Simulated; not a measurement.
`C=C=NCS` → `CC1(S)C=N1`  (isomerisation)

Calculated with an electronic-structure code (gas phase, PBE0-D4/def2-TZVP geometries, no zero-point term in ΔE). CBS: MP2 limit from def2 TZ/QZ plus the TZ coupled-cluster correction, frozen cores. DFT in def2-TZVPP. B3LYP here is the variant with VWN-RPA as its local correlation; programs differ in this. Each species was taken in one conformer, which may not be the lowest.

| level | ΔE (eV) |
| --- | --- |
| PBE0-D4 | 0.45 |
| ωB97M-V | 0.44 |
| B2PLYP | 0.57 |
| PBE | 0.54 |
| B3LYP | 0.70 |
| MP2/def2-TZVPP | 0.30 |
| SCS-MP2/def2-TZVPP | 0.35 |
| CCSD/def2-TZVPP | 0.42 |

Problem. What does CCSD(T)/CBS give? (Best estimate.)

Solution. The calculation gave: +0.38 eV. The listed levels differ from it by 0.07, 0.06, 0.19, 0.16, 0.32, -0.08, -0.03, 0.04 eV.

Largest T1 diagnostic among the species: 0.013.

From PBE to PBE0 (25 % exact exchange), in def2-TZVPP and without D4, ΔE moves by −0.07 eV. In def2-TZVPP, CCSD(T) changes the Hartree–Fock value by −0.28 eV (the triples alone add −0.02 eV) and MP2 changes it by −0.38 eV.

CCSD(T)/CBS has its own doubt, a few kJ/mol and more with outer-core shells, so smaller differences from it don't rank the levels.

Wall times of runs on species here (10 atoms): PBE0-D4/def2-TZVPP single point (2 runs), 1.9 to 3.1 s each; CCSD(T)/def2-TZVPP single point (2 runs), 74 s to 1.7 min each. They ran on 4 threads of Arm Neoverse V1 or Arm Neoverse V2. The hosts were shared with other jobs. The program was a development build.
